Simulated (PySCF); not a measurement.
CH₂Cl₂, triplet, at the geometry of the source list (a higher spin typed on purpose: for a closed-shell molecule this is an excited state); MP2/def2-SVP run with PySCF.

PySCF was given this input:
```python
from pyscf import gto, scf, mp

mol = gto.Mole()
mol.atom = '''
    Cl   -1.449200    0.862500   -0.041200
    C    -0.002200   -0.155500    0.009000
    Cl    1.473300    0.819800   -0.055700
    H    -0.005700   -0.711500    0.945800
    H    -0.016200   -0.815300   -0.857800
'''
mol.basis = 'def2-svp'
mol.charge = 0
mol.spin = 2
mol.verbose = 4
mol.build()

mf = scf.UHF(mol)
mf.kernel()

pt = mp.MP2(mf, frozen=11)
pt.kernel()
print('E(MP2) = %.10f' % pt.e_tot)
```

Problem. Write the output that PySCF gives for this input, abridged.

Solution. 
```
PySCF version 2.14.0

[INPUT] verbose = 4
[INPUT] num. atoms = 5
[INPUT] num. electrons = 42
[INPUT] charge = 0
[INPUT] spin (= nelec alpha-beta = 2S) = 2
[INPUT] symmetry False subgroup None
[INPUT] Mole.unit = angstrom
[INPUT] Symbol           X                Y                Z      unit          X                Y                Z       unit  Magmom
[INPUT]  1 Cl    -1.449200000000   0.862500000000  -0.041200000000 AA   -2.738591099720   1.629888782437  -0.077856716332 Bohr   0.0
[INPUT]  2 C     -0.002200000000  -0.155500000000   0.009000000000 AA   -0.004157397474  -0.293852412370   0.017007535121 Bohr   0.0
[INPUT]  3 Cl     1.473300000000   0.819800000000  -0.055700000000 AA    2.784133499322   1.549197476918  -0.105257745138 Bohr   0.0
[INPUT]  4 H     -0.005700000000  -0.711500000000   0.945800000000 AA   -0.010771438910  -1.344540137628   1.787302968614 Bohr   0.0
[INPUT]  5 H     -0.016200000000  -0.815300000000  -0.857800000000 AA   -0.030613563218  -1.540693709358  -1.621007069652 Bohr   0.0

nuclear repulsion = 134.732516689966
number of shells = 28
number of NR pGTOs = 110
number of NR cGTOs = 60
basis = def2-svp
ecp = {}

******** <class 'pyscf.scf.uhf.UHF'> ********
method = UHF
initial guess = minao
damping factor = 0
level_shift factor = 0
DIIS = <class 'pyscf.scf.diis.CDIIS'>
diis_start_cycle = 1
diis_space = 8
diis_damp = 0
SCF conv_tol = 1e-09
SCF conv_tol_grad = None
SCF max_cycles = 50
direct_scf = True
direct_scf_tol = 1e-13
number electrons alpha = 22  beta = 20
Set gradient conv threshold to 3.16228e-05
init E= -957.913618514975

cycle= 1 E= -957.298985865994  delta_E= 0.615  |g|= 0.338  |ddm|= 6.09

cycle= 2 E= -957.352834523654  delta_E= -0.0538  |g|= 0.247  |ddm|= 2.17

cycle= 3 E= -957.38475938326  delta_E= -0.0319  |g|= 0.0446  |ddm|= 0.55
cycle= 4 E= -957.390408464107  delta_E= -0.00565  |g|= 0.0253  |ddm|= 0.583
cycle= 5 E= -957.393113879432  delta_E= -0.00271  |g|= 0.0158  |ddm|=  0.5
cycle= 6 E= -957.394476882567  delta_E= -0.00136  |g|= 0.00668  |ddm|= 0.506
cycle= 7 E= -957.394678210578  delta_E= -0.000201  |g|= 0.00251  |ddm|= 0.205
cycle= 8 E= -957.394699899348  delta_E= -2.17e-05  |g|= 0.00114  |ddm|= 0.0516
cycle= 9 E= -957.394705772141  delta_E= -5.87e-06  |g|= 0.000748  |ddm|= 0.0261
cycle= 10 E= -957.394707843135  delta_E= -2.07e-06  |g|= 0.000917  |ddm|= 0.00308
cycle= 11 E= -957.394703446941  delta_E= 4.4e-06  |g|= 0.000336  |ddm|= 0.00912
cycle= 12 E= -957.39470331796  delta_E= 1.29e-07  |g|= 6.83e-05  |ddm|= 0.00756
cycle= 13 E= -957.394703325016  delta_E= -7.06e-09  |g|= 3.36e-05  |ddm|= 0.000535
cycle= 14 E= -957.394703325681  delta_E= -6.65e-10  |g|= 1.25e-05  |ddm|= 0.000453
Extra cycle  E= -957.394703325976  delta_E= -2.95e-10  |g|= 8.4e-06  |ddm|= 6.45e-05
converged SCF energy = -957.394703325976  <S^2> = 2.0208705  2S+1 = 3.0138816

******** <class 'pyscf.mp.ump2.UMP2'> ********
nocc = (np.int64(11), np.int64(9)), nmo = (49, 49)
frozen orbitals 11
E(UMP2) = -957.824701447569  E_corr = -0.42999812159284
E(SCS-UMP2) = -957.80981975866  E_corr = -0.415116432683763
E_corr(same-spin) = -0.116401515262666
E_corr(oppo-spin) = -0.313596606330173
E(MP2) = -957.8247014476
```
